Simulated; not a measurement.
Reaction (substitution at a C–C bond): `FCCCF` + `CC=N` → `C/C=N/CF` + `CCF`

Computed with an electronic-structure code on PBE0-D4/def2-TZVP structures; ΔE is electronic, products minus reactants. CBS: MP2 limit from def2 TZ/QZ plus the TZ coupled-cluster correction, frozen cores. DFT in def2-TZVPP. HSE06 is defined as in plane-wave codes. Each species was taken in one conformer, which may not be the lowest.

`FCCCF`:

```xyz
11

F    -1.898    0.548    0.364
C    -1.118   -0.584    0.181
C     0.327   -0.263    0.475
C     0.914    0.748   -0.478
F     0.935    0.228   -1.763
H    -1.495   -1.358    0.855
H    -1.248   -0.913   -0.853
H     0.413    0.123    1.496
H     0.909   -1.189    0.426
H     0.317    1.664   -0.500
H     1.943    0.996   -0.204
```

`CC=N`:

```xyz
8

C     0.631   -0.310   -0.421
C    -0.445    0.585    0.097
N    -1.282    0.343    1.012
H     1.610    0.166   -0.301
H     0.639   -1.272    0.096
H     0.497   -0.484   -1.493
H    -0.510    1.569   -0.379
H    -1.139   -0.597    1.390
```

`C/C=N/CF`:

Z-matrix (Å, degrees):
```
C
C 1 1.485
H 1 1.095 2 110.2
H 1 1.094 2 110.2 3 -117.4
H 1 1.089 2 110.6 3 121.1
N 2 1.262 1 122.5 3 -119.4
H 2 1.103 1 116.4 3 60.5
C 6 1.426 2 117.4 1 178.2
F 8 1.373 6 109.2 2 131.8
H 8 1.101 6 113.4 2 12.0
H 8 1.095 6 109.0 2 -110.9
```

`CCF`:

```xyz
8

C    -0.071   -0.341   -0.686
C     0.009    0.364    0.639
F     1.095   -0.102    1.363
H    -0.928    0.029   -1.253
H    -0.190   -1.417   -0.545
H     0.832   -0.165   -1.273
H    -0.886    0.188    1.243
H     0.139    1.444    0.513
```

```
             level  ΔE (kcal/mol)  difference from CCSD(T)/CBS
       LDA (SPW92)           -0.2                         -2.2
            B97M-V            0.8                         -1.2
           PBE0-D4            0.8                         -1.2
        r2SCAN0-D4            1.0                         -1.0
      CAM-B3LYP-D4            0.8                         -1.2
          PBE-QIDH            1.1                         -0.9
               PBE            0.1                         -1.9
            revPBE            0.0                         -2.0
            r2SCAN            0.7                         -1.3
              PBE0            0.6                         -1.4
             HSE06            0.6                         -1.4
           LC-ωPBE            1.4                         -0.6
     HF/def2-TZVPP            0.9                         -1.1
CCSD(T)/def2-TZVPP            1.8                         -0.2
SCS-MP2/def2-QZVPP            1.5                         -0.5
      HF/CBS(def2)            0.7                         -1.3
       CCSD(T)/CBS            2.0                            0
```

Largest T1 diagnostic among the species: 0.012.

Leaving LDA and LC-ωPBE aside and taking each functional with its dispersion term where it has one, the values, not all of them listed here, spread over 1.5 kcal/mol, from BLYP-D4 to ωB97M-V. From BLYP to BHLYP (50 % exact exchange), in def2-TZVPP and without D4, ΔE moves by +1.0 kcal/mol.

CCSD(T)/CBS has its own doubt, a few kJ/mol and more with outer-core shells, so smaller differences from it don't rank the levels.

Wall times of runs on species here (8 to 11 atoms): BLYP-D4/def2-TZVPP single point (4 runs), 0.85 to 2.9 s each; CAM-B3LYP-D4/def2-TZVPP single point (4 runs), 1.3 to 4.7 s each; B3LYP-D4/def2-TZVPP single point (4 runs), 1.3 to 5.5 s each; wB97M-V/def2-TZVPP single point (4 runs), 3.6 to 12 s each; PBE0-D4/def2-TZVP relaxation (4 runs), 9.5 to 40 s each; PBE0-D4/def2-TZVP vibrational analysis (4 runs), 29 s to 3.2 min each. They ran on 2 to 4 threads of Arm Neoverse V1 or Intel Xeon Platinum 8175M (where recorded). Some hosts were shared, and the program was a development build.
